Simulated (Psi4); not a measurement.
# SiH2O2 (SMILES O[Si]O) at MN15/aug-cc-pVDZ (sweep point 3)

What is the vertical electron affinity of SiH2O2 at MN15/aug-cc-pVDZ (sweep point 3)? 

The results are computed with Psi4 1.11.

4 further runs of the same task are left out: 4 set aside as unsound or not needed.

## (1) The structure to begin with

The species is SiH2O2 (5 atoms), meant as a singlet with charge 0. As SMILES, `O[Si]O`. Geometry: relaxed at PBE0-D4/def2-TZVP. This is one conformer, not always the lowest.

Bond lengths: O1–Si2 1.642 Å, Si2–O3 1.663 Å, O1–H4 0.964 Å, O3–H5 0.960 Å. Angles: O1–Si2–O3 99.4°, Si2–O1–H4 117.5°, Si2–O3–H5 116.1°.

## (2) A single-point energy at MN15/aug-cc-pVDZ (sweep point 3)

h2o2si.in

```
memory 1600 MB

molecule {
  O     -1.443200    -0.105600    -0.275000
  Si    -0.212000    -0.791300     0.567700
  O      1.036000     0.187500     0.068600
  H     -1.231900     0.648900    -0.836100
  H      1.901100    -0.013100     0.433400
  symmetry c1
}

set {
  puream true
  scf_type pk
  dft_radial_points 35
  dft_spherical_points 110
}

e_tot = energy('mn15/aug-cc-pVDZ')
```

On the command line:

```sh
$ psi4 -n 1 h2o2si.in h2o2si.out
```

h2o2si.out:

```text
[...]
  Running in c1 symmetry.
[...]
  Nuclear repulsion =  103.646253627355790
[...]
  Multiplicity = 1
[...]
  Nalpha       = 16
  Nbeta        = 16
[...]
    Number of basis functions: 91
[...]
   @RKS iter   1:  -440.60292677569311   -3.40633e-01   1.04198e-02 ADIIS/DIIS
[...]
   @RKS iter   8:  -440.94064453361813   -3.60897e-08   5.98972e-07 DIIS
[...]
    Orbital Energies [Eh]
    ---------------------
    Doubly Occupied:
       1A    -65.320035     2A    -18.855841     3A    -18.849254
       4A     -5.192009     5A     -3.721988     6A     -3.718618
       7A     -3.713237     8A     -1.075172     9A     -1.045690
      10A     -0.616892    11A     -0.575274    12A     -0.458273
      13A     -0.430984    14A     -0.421790    15A     -0.386573
      16A     -0.283445
[...]
  @RKS Final Energy:  -440.94064453361813
   => Energetics <=
    Nuclear Repulsion Energy =            103.6462536273557902
    One-Electron Energy =                -815.6730763181609518
    Two-Electron Energy =                 293.1532848226480610
    DFT Exchange-Correlation Energy =     -22.0671066654610186
    Empirical Dispersion Energy =           0.0000000000000000
    VV10 Nonlocal Energy =                  0.0000000000000000
    Total Energy =                       -440.9406445336181264
[...]
 Multipole Moments:
 ------------------------------------------------------------------------------------
     Multipole            Electronic (a.u.)      Nuclear  (a.u.)        Total (a.u.)
 ------------------------------------------------------------------------------------
 L = 1.  Multiply by 2.5417464519 to convert [e a0] to [Debye]
 Dipole X            :         -0.3302321            0.9827718            0.6525397
 Dipole Y            :         -0.9356382            1.2000747            0.2644366
 Dipole Z            :          0.6792457           -0.7406014           -0.0613557
 Magnitude           :                                                    0.7067527
[...]
```

Run time: 6 s. Hardware: 1 thread of Intel Xeon Platinum 8488C (Sapphire Rapids), shared host; peak memory 0.54 GiB.

## (3) The doublet anion, same level

job.dat

```
memory 1.6 GB

molecule m {
  -1 2
  O     -1.443200    -0.105600    -0.275000
  Si    -0.212000    -0.791300     0.567700
  O      1.036000     0.187500     0.068600
  H     -1.231900     0.648900    -0.836100
  H      1.901100    -0.013100     0.433400
  units angstrom
  symmetry c1
}

set {
  basis aug-cc-pVDZ
  reference uks
  puream true
  scf_type pk
  dft_radial_points 35
  dft_spherical_points 110
  maxiter 150
}

energy("mn15")
print_variables()
```

On the command line:

```sh
$ psi4 -n 1 job.dat job.out
```

job.out:

```text
[...]
  Running in c1 symmetry.
[...]
  Nuclear repulsion =  103.646253627355790
[...]
  Multiplicity = 2
[...]
  Nalpha       = 17
  Nbeta        = 16
[...]
    Number of basis functions: 91
[...]
   @UKS iter   1:  -440.47207079618113   -2.09777e-01   1.12258e-02 ADIIS/DIIS
[...]
   @UKS iter  10:  -440.92211537246993   -2.18221e-07   9.27353e-07 DIIS
[...]
   @S^2 Observed:                7.531054258E-01
[...]
    Orbital Energies [Eh]
    ---------------------
    Alpha Occupied:
       1A    -65.106618     2A    -18.665032     3A    -18.659258
       4A     -4.979280     5A     -3.507339     6A     -3.507267
       7A     -3.502273     8A     -0.888583     9A     -0.860327
      10A     -0.430500    11A     -0.390687    12A     -0.273062
      13A     -0.248342    14A     -0.239302    15A     -0.207369
      16A     -0.091633    17A      0.065231
    Alpha Virtual:
      18A      0.136725    19A      0.148101    20A      0.160740
      21A      0.175755    22A      0.180052    23A      0.215622
      24A      0.249842    25A      0.274022    26A      0.293072
[...]
  @UKS Final Energy:  -440.92211537246993
   => Energetics <=
    Nuclear Repulsion Energy =            103.6462536273557902
    One-Electron Energy =                -821.8999173743411575
    Two-Electron Energy =                 299.5006119527940314
    DFT Exchange-Correlation Energy =     -22.1690635782785854
    Empirical Dispersion Energy =           0.0000000000000000
    VV10 Nonlocal Energy =                  0.0000000000000000
    Total Energy =                       -440.9221153724699320
[...]
 Multipole Moments:
 ------------------------------------------------------------------------------------
     Multipole            Electronic (a.u.)      Nuclear  (a.u.)        Total (a.u.)
 ------------------------------------------------------------------------------------
 L = 1.  Multiply by 2.5417464519 to convert [e a0] to [Debye]
 Dipole X            :         -0.3813207            0.9827718            0.6014511
 Dipole Y            :          0.1868897            1.2000747            1.3869644
 Dipole Z            :         -0.2397485           -0.7406014           -0.9803499
 Magnitude           :                                                    1.8018045
[...]
```

Wall time 6.3 s (1 thread of Intel Xeon Platinum 8488C (Sapphire Rapids), shared host); peak memory 0.54 GiB.

## (4) What came out

Level: MN15/aug-cc-pVDZ (sweep point 3).

```
                                         quantity          value
                     singlet SiH2O2: total energy  -440.94064 Eh
                    singlet SiH2O2: dipole moment         1.80 D
                      singlet SiH2O2: HOMO energy       -7.71 eV
                      singlet SiH2O2: LUMO energy       -0.71 eV
                    singlet SiH2O2: HOMO–LUMO gap        7.01 eV
                      doublet anion: total energy  -440.92212 Eh
doublet anion: HOMO energy (highest over α and β)        1.78 eV
 doublet anion: LUMO energy (lowest over α and β)        3.72 eV
                              doublet anion: ⟨S²⟩          0.753
vertical electron affinity (to the doublet anion)      -0.504 eV
```

The anion lies 0.50 eV (11.6 kcal/mol) above the neutral: the electron isn't bound at this level, and such a value depends on the basis. The HOMO (doublet anion) lies at positive energy, 1.78 eV; only total energies tell whether the electron is bound.
